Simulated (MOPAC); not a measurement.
**C3H8S2 (1,3-propanedithiol) at PM6-D3H4**

Aim: the vertical ionisation energy of C3H8S2 (1,3-propanedithiol) at PM6-D3H4, from 2 runs. 

Program for the calculation: MOPAC 23.2.5.

1 further run of the same task is left out (set aside as unsound or not needed).

## Step 1: Starting point

The species is C3H8S2 (13 atoms), meant as a singlet with charge 0. SMILES: `SCCCS`. The shape was relaxed beforehand at PM6-D3H4. This is one conformer, not always the lowest.

Bond lengths: S1–C2 1.823 Å, C2–C3 1.525 Å, C3–C4 1.525 Å, C4–S5 1.823 Å, S1–H6 1.349 Å, C2–H7 1.118 Å, C2–H8 1.114 Å, C3–H9 1.118 Å, C3–H10 1.123 Å, C4–H11 1.116 Å, C4–H12 1.117 Å, S5–H13 1.349 Å. Some angles: S1–C2–C3 111.8°, C2–C3–C4 112.2°, C3–C4–S5 110.0°, S1–C2–H7 105.1°, S1–C2–H8 109.2°, C3–C2–H7 110.9°, C3–C2–H8 110.5°, C2–S1–H6 100.1°, C2–C3–H9 109.7°, C2–C3–H10 108.2°.

## Step 2: The harmonic vibrations at PM6-D3H4

Input file input.mop:

```
PM6-D3H4 FORCE CHARGE=0 THERMO AUX(PRECISION=6) THREADS=1
1,3-propanedithiol, PM6-D3H4

S     -2.203225 1    -0.358097 1     0.781242 1
C     -0.468497 1    -0.807164 1     1.119145 1
C      0.506315 1     0.077572 1     0.349195 1
C      0.366375 1    -0.086733 1    -1.160000 1
S      1.654200 1     0.880860 1    -2.013349 1
H     -2.225129 1     0.892851 1     1.285013 1
H     -0.377005 1    -1.874316 1     0.799972 1
H     -0.277690 1    -0.736584 1     2.214915 1
H      0.348903 1     1.147916 1     0.632033 1
H      1.550195 1    -0.203615 1     0.654369 1
H     -0.644136 1     0.229112 1    -1.511716 1
H      0.541137 1    -1.146816 1    -1.465674 1
H      1.187789 1     2.129603 1    -1.807779 1
```

Launch:

```console
$ mopac input.mop
```

input.out:

```text
MOPAC v23.2.5
PM6-D3H4 CALCULATION RESULTS
[...]
           Empirical Formula: C3 H8 S2  =    13 atoms
      MOLECULAR POINT GROUP   :   C1
[...]
 DIPOLE           X         Y         Z       TOTAL
 POINT-CHG.     0.093    -0.270     1.762     1.785
 HYBRID         0.170    -0.265    -0.094     0.329
 SUM            0.264    -0.535     1.668     1.772
          GRADIENT NORM =   0.05053
[...]
          ZERO POINT ENERGY      60.307 KCAL/MOL
[...]
 FREQUENCY            49.49         C  4 -- S  5         +25.5% (999.0%)      0.1%
[...]
 FREQUENCY            90.26         C  3 -- C  4         +17.4% (470.0%)      0.0%
[...]
 FREQUENCY          2702.81         S  5 -- H 13         +81.2% ( 90.1%)    100.0%
[...]
 FREQUENCY          2755.73         C  4 -- H 12         +37.2% ( 59.3%)     98.3%
[...]
 FREQUENCY          2760.31         C  2 -- H  8         +49.6% ( 68.3%)     98.1%
[...]
 FREQUENCY          2767.21         C  3 -- H  9         +39.4% ( 61.0%)     98.1%
[...]
   TEMP. (K)   PARTITION FUNCTION   H.O.F.    ENTHALPY  HEAT CAPACITY ENTROPY
                                   KCAL/MOL   CAL/MOLE    CAL/K/MOL  CAL/K/MOL
 298.00  VIB.     0.1359D+03                  3043.4165    19.3060    19.9739
         ROT.     0.2693D+06                   888.2803     2.9808    27.8281
         INT.     0.3660D+08                  3931.6968    22.2868    47.8021
         TRA.     0.1088D+28                  1480.4672     4.9680    39.9511
         TOT.                       -5.569    5412.1640    27.2548    87.7532
 200.00  VIB.     0.2401D+02                  1453.9668    13.3005    13.5858
         ROT.     0.1481D+06                   596.1613     2.9808    26.6394
[...]
           FORCE CONSTANT IN CARTESIAN COORDINATES (Millidynes/A)
    ATOM   CHEMICAL       X               Y               Z
   NUMBER   SYMBOL  FORCE CONSTANT  FORCE CONSTANT  FORCE CONSTANT
      1       S        3.688850        1.179605        3.807122
      2       C        4.891758        6.675198        6.161463
      3       C        6.469341        7.207744        7.038896
      4       C        5.908121        5.196351        6.628408
      5       S        2.401745        3.699993        2.565138
      6       H        0.536411        0.806191        3.274472
      7       H        0.925456        1.530300        3.000969
      8       H        1.065291        1.601105        2.813491
      9       H        1.039389        1.629458        2.953826
     10       H        4.038958        0.798286        0.732662
[...]
 * JOB ENDED NORMALLY *
[...]
```

Run time: 0.48 s. Hardware: 1 thread of Arm Neoverse V1, shared host.

## Step 3: The doublet cation: the energy at PM6-D3H4

Input file run.mop:

```
PM6-D3H4 DISP CHARGE=1 UHF 1SCF THREADS=1 AUX(PRECISION=6)
C3H8S2 charge 1

S     -2.203225 1    -0.358097 1     0.781242 1
C     -0.468497 1    -0.807164 1     1.119145 1
C      0.506315 1     0.077572 1     0.349195 1
C      0.366375 1    -0.086733 1    -1.160000 1
S      1.654200 1     0.880860 1    -2.013349 1
H     -2.225129 1     0.892851 1     1.285013 1
H     -0.377005 1    -1.874316 1     0.799972 1
H     -0.277690 1    -0.736584 1     2.214915 1
H      0.348903 1     1.147916 1     0.632033 1
H      1.550195 1    -0.203615 1     0.654369 1
H     -0.644136 1     0.229112 1    -1.511716 1
H      0.541137 1    -1.146816 1    -1.465674 1
H      1.187789 1     2.129603 1    -1.807779 1
```

Launch:

```console
$ mopac run.mop
```

run.out (excerpt; [...] marks lines left out):

```text
MOPAC v23.2.5
PM6-D3H4 CALCULATION RESULTS
[...]
           Empirical Formula: C3 H8 S2  =    13 atoms
      MOLECULAR POINT GROUP   :   C1
[...]
     SCF FIELD WAS ACHIEVED
[...]
                              SUM =        194.85681 KCAL/MOL = FINAL HEAT OF FORMATION
          TOTAL ENERGY            =       -816.85342 EV
          ELECTRONIC ENERGY       =      -3182.09830 EV
          CORE-CORE REPULSION     =       2365.24488 EV
          COSMO AREA              =        144.68 SQUARE ANGSTROMS
          COSMO VOLUME            =        138.11 CUBIC ANGSTROMS
          IONIZATION POTENTIAL    =         12.271773 EV
          ALPHA SOMO LUMO (EV)    =        -12.311 -6.129
          BETA  SOMO LUMO (EV)    =        -12.272 -8.304
          NO. OF ALPHA ELECTRONS  =         16
          NO. OF BETA  ELECTRONS  =         15
          MOLECULAR WEIGHT        =        108.2162         POINT GROUP:  C1
[...]
                             CARTESIAN COORDINATES
   1    S       -2.203225000    -0.358097000     0.781242000
[...]
              NET ATOMIC CHARGES AND DIPOLE CONTRIBUTIONS
  ATOM NO.   TYPE          CHARGE      No. of ELECS.   s-Pop       p-Pop       d-Pop
    1          S          -0.189917        6.1899     1.92528     4.12696     0.13768
    2          C          -0.296080        4.2961     1.11148     3.18460
    3          C          -0.232697        4.2327     1.09150     3.14120
    4          C          -0.415067        4.4151     1.13927     3.27579
    5          S           0.632183        5.3678     1.89231     3.28314     0.19237
    6          H           0.185247        0.8148     0.81475
    7          H           0.184034        0.8160     0.81597
    8          H           0.187714        0.8123     0.81229
    9          H           0.154386        0.8456     0.84561
   10          H           0.157987        0.8420     0.84201
   11          H           0.237701        0.7623     0.76230
   12          H           0.221233        0.7788     0.77877
[...]
 DIPOLE           X         Y         Z       TOTAL
 POINT-CHG.     6.664     3.893    -4.918     9.151
 HYBRID        -0.046    -0.310     0.098     0.328
 SUM            6.618     3.583    -4.820     8.936
[...]
                    (S**2)  =    0.760503
[...]
 * JOB ENDED NORMALLY *
[...]
```

Run time: 0.04 s. Hardware: 1 thread of Arm Neoverse V1, shared host.

## Step 4: Results

At PM6-D3H4:

| quantity | value |
| --- | --- |
| run 2, PM6-D3H4: heat of formation | -5.6 kcal/mol |
| run 2, PM6-D3H4: lowest harmonic wavenumber | 49 cm⁻¹ |
| run 2, PM6-D3H4: highest harmonic wavenumber | 2767 cm⁻¹ |
| run 2, PM6-D3H4: zero-point energy | 252.3 kJ/mol |
| doublet cation: total energy | -30.01881 Eh |
| doublet cation: HOMO energy (over α and β) | -12.27 eV |
| doublet cation: LUMO energy (over α and β) | -8.30 eV |
| doublet cation: dispersion energy | -5.25 kJ/mol |
| doublet cation: heat of formation | 194.9 kcal/mol |
| doublet cation: ⟨S²⟩ | 0.761 |
| vertical ionisation energy (to the doublet cation) | 8.691 eV |

Removing an electron at fixed nuclei costs 8.69 eV (839 kJ/mol). All 33 modes (run 2, PM6-D3H4) are real, so the shape is a minimum at this level.
